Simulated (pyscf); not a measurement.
This saddle point was located with ωB97X-D3(BJ)/def2-SVP in PySCF.

```xyz
11

C      0.7406     0.8565     0.4339
Ga    -1.1614     0.4883     0.2483
O     -1.7434    -1.3573    -0.0972
O     -2.2960     1.6427    -0.5014
H      1.2495     0.0877     1.0342
H      0.8861     1.8326     0.9215
H      1.2151     0.9004    -0.5591
H     -1.0754    -2.0394    -0.2474
H     -3.1877     1.3086    -0.6423
H     -1.9045    -0.2361     1.7950
H     -1.9177    -0.9912     1.1220
```

Surface: singlet, charge 0. Lowest wavenumbers (cm⁻¹): 1285i, 50, 143, 170, 194.

### Question
Name the species on either side of this saddle.

### Answer
`[CH3][Ga]([OH])[OH]` + `[H][H]` ⇌ `[CH3][GaH][OH]` + `[OH2]`, a four-centre exchange read from left to right: Ga–O, H–H broken and Ga–H, H–O formed. At ωB97M-D3(BJ)/def2-TZVP it lies +101.0 kJ/mol from the left side and +56.0 kJ/mol from the right (each side as separated species at their lowest structures found; `[CH3][Ga]([OH])[OH]` keeps one small imaginary mode there, 29i cm⁻¹, so it is not a strict minimum). On the product side the descent ends in an adduct with a Ga–O contact (not fully relaxed), 66.5 kJ/mol under the separated species and 116.6 kJ/mol under the saddle at ωB97X-D3(BJ)/def2-TZVP. What is counted as broken (Ga–O) persists as a longer contact in the product adduct; parting that adduct is a step of its own. At the saddle there is also a short Ga–H contact that neither side keeps. One saddle was located; it need not be the lowest between these sides. Elements up to Kr have no core potential and no relativistic terms here.
